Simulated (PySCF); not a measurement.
**RPA/STO-3G run of AlH3O (SMILES [H][Al]([H])[OH])**

Aim: the energy change on altering one bond length of AlH3O at RPA/STO-3G, from 2 runs. The job is set up through a Python script.

The calculation is run with PySCF 2.14.0.

## 1. The molecule

The species is AlH3O (5 atoms), typed as a singlet with charge 0. SMILES: `[H][Al]([H])[OH]`. Geometry: a GFN2-xTB relaxation, a rough one for these elements and not checked as a minimum.

Bond lengths: Al1–O4 1.636 Å, Al1–H2 1.532 Å, Al1–H3 1.531 Å, O4–H5 0.949 Å. Angles: Al1–O4–H5 179.6°, H2–Al1–O4 120.0°, H3–Al1–O4 120.0°, H2–Al1–H3 120.0°.

## 2. A single-point energy at RPA/STO-3G

The input, job.py:

```python
from pyscf import gto
from pyscf.gw.rpa import RPA

mol = gto.M(
    atom='''
Al     0.271770     0.451120    -0.109270
H      1.798980     0.417230    -0.221380
H     -0.481020     1.769010    -0.311810
O     -0.555450    -0.920030     0.226660
H     -1.034280    -1.717330     0.415800
''',
    verbose=4,
    basis='sto-3g',
    max_memory=1860,
)

mf = mol.RHF()
mf.conv_tol = 1e-10
mf.kernel()
if not mf.converged:
    mf = mf.newton().run(mf.mo_coeff, mf.mo_occ)

rpa = RPA(mf, frozen=6)
rpa.kernel()
e_exx = mf.e_tot
e_tot = e_exx + rpa.e_corr
print('E = %.10f Eh' % e_tot)
```

Command:

```console
$ OMP_NUM_THREADS=1 python job.py
```

The log of the run:

```text
PySCF version 2.14.0

[INPUT] num. atoms = 5
[INPUT] num. electrons = 24
[INPUT] charge = 0
[INPUT] spin (= nelec alpha-beta = 2S) = 0
[INPUT] symmetry False subgroup None
[INPUT] Mole.unit = angstrom
[INPUT] Symbol           X                Y                Z      unit          X                Y                Z       unit  Magmom
[INPUT]  1 Al     0.271770000000   0.451120000000  -0.109270000000 AA    0.513570868873   0.852493249314  -0.206490373631 Bohr   0.0
[INPUT]  2 H      1.798980000000   0.417230000000  -0.221380000000 AA    3.399579503570   0.788450430952  -0.418347569456 Bohr   0.0
[INPUT]  3 H     -0.481020000000   1.769010000000  -0.311810000000 AA   -0.908996060438   3.342944411617  -0.589235502901 Bohr   0.0
[INPUT]  4 O     -0.555450000000  -0.920030000000   0.226660000000 AA   -1.049648375890  -1.738604726384   0.428325323394 Bohr   0.0
[INPUT]  5 H     -1.034280000000  -1.717330000000   0.415800000000 AA   -1.954505936115  -3.245283365499   0.785748122594 Bohr   0.0

nuclear repulsion = 53.3196485801787
number of shells = 11
number of NR pGTOs = 51
number of NR cGTOs = 17
basis = sto-3g
ecp = {}

******** <class 'pyscf.scf.hf.RHF'> ********
method = RHF
initial guess = minao
damping factor = 0
level_shift factor = 0
DIIS = <class 'pyscf.scf.diis.CDIIS'>
diis_start_cycle = 1
diis_space = 8
diis_damp = 0
SCF conv_tol = 1e-10
SCF conv_tol_grad = None
SCF max_cycles = 50
direct_scf = True
direct_scf_tol = 1e-13
Set gradient conv threshold to 1e-05
Initial guess from minao.
init E= -314.271350734932
  HOMO = -0.321401416229222  LUMO = 0.199512570552989  gap/eV = 14.17479
cycle= 1 E= -314.506353105857  delta_E= -0.235  |g|= 0.452  |ddm|= 2.33
  HOMO = -0.149185965244469  LUMO = 0.37506438586408  gap/eV = 14.26558
cycle= 2 E= -314.578647701292  delta_E= -0.0723  |g|= 0.11  |ddm|= 0.781
  HOMO = -0.281083213979781  LUMO = 0.371041818367135  gap/eV = 17.74523
cycle= 3 E= -314.583070881902  delta_E= -0.00442  |g|= 0.0185  |ddm|= 0.174
  HOMO = -0.281563680283689  LUMO = 0.367340860948229  gap/eV = 17.65759
cycle= 4 E= -314.583250530024  delta_E= -0.00018  |g|= 0.000875  |ddm|= 0.0405
  HOMO = -0.281155531546959  LUMO = 0.367724631672665  gap/eV = 17.65693
cycle= 5 E= -314.583250917998  delta_E= -3.88e-07  |g|= 0.000163  |ddm|= 0.00171
  HOMO = -0.281148860838351  LUMO = 0.367705056689922  gap/eV = 17.65621
cycle= 6 E= -314.583250938066  delta_E= -2.01e-08  |g|= 4.55e-05  |ddm|= 0.000388
  HOMO = -0.281142698056488  LUMO = 0.367706322371154  gap/eV = 17.65608
cycle= 7 E= -314.583250939777  delta_E= -1.71e-09  |g|= 7.09e-06  |ddm|= 0.000131
  HOMO = -0.281139627015681  LUMO = 0.367706434068021  gap/eV = 17.65600
cycle= 8 E= -314.583250939828  delta_E= -5.17e-11  |g|= 7.04e-07  |ddm|= 2.55e-05
  HOMO = -0.2811394264719  LUMO = 0.367706439702944  gap/eV = 17.65600
Extra cycle  E= -314.583250939829  delta_E= -7.96e-13  |g|= 2.1e-07  |ddm|= 1.4e-06
converged SCF energy = -314.583250939829

******** <class 'pyscf.gw.rpa.RPA'> ********
method = RPA
nocc = 6  nmo = 11
frozen orbitals = 6
mem_avail = 1735.43  mem_blk = 0.00  auxlen = 152

******** <class 'pyscf.df.df.DF'> ********
auxbasis = auxmol.basis = {'O': 'def2-svp-ri', 'Al': 'def2-svp-ri', 'H': 'def2-svp-ri'}
Lowest orbital energy difference:  6.4885e-01
E(RPA) = -314.428673429474  E_corr = -0.0837151200801416  E_hf = -314.344958309394
E = -314.6669660599 Eh
```

Run time: 0.78 s. Hardware: 1 thread of Arm Neoverse V1, shared host; peak memory 0.12 GiB.

## 3. The distorted shape at the same level

The input, input.py:

```python
from pyscf import gto, scf
from pyscf.gw.rpa import RPA

system = gto.M(
    atom='''
Al     3.074155    -3.630256     0.482441
H      5.960164    -3.694299     0.270584
H     -0.908996     3.342944    -0.589236
O      1.510936    -6.221354     1.117257
H      0.606079    -7.728033     1.474680
''',
    max_memory=1860,
    basis='sto-3g',
    unit='bohr',
    verbose=3,
    spin=0,
)

hf = scf.RHF(system)
hf.conv_tol = 1e-10
hf.kernel()
if not hf.converged:
    hf = hf.newton().run(hf.mo_coeff, hf.mo_occ)

rpa = RPA(hf, frozen=6)
rpa.kernel()
e_exx = hf.e_tot
energy = e_exx + rpa.e_corr
print('E(%s) = %.9f' % ('RPA', energy))
```

Command:

```console
$ OMP_NUM_THREADS=1 python input.py
```

The log of the run:

```text
converged SCF energy = -314.203369745939
E(RPA) = -314.136729801171  E_corr = -0.17116838878424  E_hf = -313.965561412387
E(RPA) = -314.374538135
```

It took 0.84 s on 1 thread of Arm Neoverse V1, shared host; peak memory 0.12 GiB.

## 4. What came out

Level: RPA/STO-3G, 6 core orbitals frozen.

| quantity | value |
| --- | --- |
| first shape: total energy | -314.66697 Eh |
| first shape: dipole moment (Hartree–Fock density) | 0.69 D |
| first shape: HOMO energy (Hartree–Fock orbitals) | -7.65 eV |
| first shape: LUMO energy (Hartree–Fock orbitals) | 10.01 eV |
| first shape: HOMO–LUMO gap (Hartree–Fock orbitals) | 17.66 eV |
| first shape: RPA correlation energy (valence) | -83.7 mEh |
| distorted shape: total energy | -314.37454 Eh |
| distorted shape: dipole moment (Hartree–Fock density) | 6.02 D |
| distorted shape: HOMO energy (Hartree–Fock orbitals) | -1.09 eV |
| distorted shape: LUMO energy (Hartree–Fock orbitals) | 2.76 eV |
| distorted shape: HOMO–LUMO gap (Hartree–Fock orbitals) | 3.85 eV |
| distorted shape: RPA correlation energy (valence) | -171.2 mEh |
| energy change with the Al1–H3 bond stretched from 1.531 to 4.287 Å | 7.957 eV |

What this shows: One bond (distorted shape) is far stretched, which a spin-restricted single reference describes badly; a broken-symmetry solution may lie lower. With the Al1–H3 bond stretched from 1.531 to 4.287 Å the energy rises by 7.96 eV (768 kJ/mol). The first shape isn't relaxed at this level, so the change isn't measured from a minimum. A restricted reference can't describe the breaking bond well at this length.
